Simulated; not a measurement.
Wavefunction ladder for C$_{3}$H$_{6}$O$_{3}$ (`COCOC=O`)

```xyz
12

C    -1.839    0.165    0.562
O    -0.745   -0.575    1.063
C     0.290   -0.701    0.184
O     0.942    0.579    0.053
C     1.981    0.609   -0.773
O     2.406   -0.322   -1.394
H    -2.194   -0.259   -0.386
H    -1.574    1.215    0.409
H    -2.633    0.098    1.304
H     1.002   -1.418    0.592
H    -0.036   -1.015   -0.816
H     2.401    1.625   -0.800
```

Total charge 0; spin multiplicity 1. The structure was optimised at the PBE0-D4/def2-TZVP level. It is one conformer, not always the lowest. Frozen core, restricted reference. CBS rows extrapolate triple and quadruple zeta; past MP2 they add the triple-zeta difference.

| basis | HF (Eh) | MP2 corr. | CCSD corr. | (T) | CCSD(T) total |
| --- | --- | --- | --- | --- | --- |
| def2-SVP | -341.41193 | ? | ? | -0.02896 | ? |
| def2-TZVPP | ? | -1.19628 | -1.22275 | -0.04976 | ? |
| def2-QZVPP | -341.83462 | -1.28490 | – | – | – |
| CBS(def2) | ? | -1.35055 | -1.37702 | as TZ | ? |

Problem. Fill in the withheld values. (Estimate.)

Solution. The program gave: def2-SVP MP2 corr.: -0.95155; def2-SVP CCSD corr.: -0.99369; def2-SVP CCSD(T) total: -342.43458; def2-TZVPP HF (Eh): -341.81886; def2-TZVPP CCSD(T) total: -343.09137; CBS(def2) HF (Eh): -341.83679; CBS(def2) CCSD(T) total: -343.26357.

Wall times of runs on this molecule (12 atoms): PBE0-D4/def2-SVP single point, 1 s; PBE0-D4/def2-TZVPP single point, 3.5 s; CCSD(T)/def2-SVP single point, 11 s; MP2/def2-QZVPP single point, 35 s; PBE0-D4/def2-TZVP vibrational analysis, 3.2 min; CCSD(T)/def2-TZVPP single point, 4.1 min. They ran on 4 threads (processor not recorded). The program was a development build.
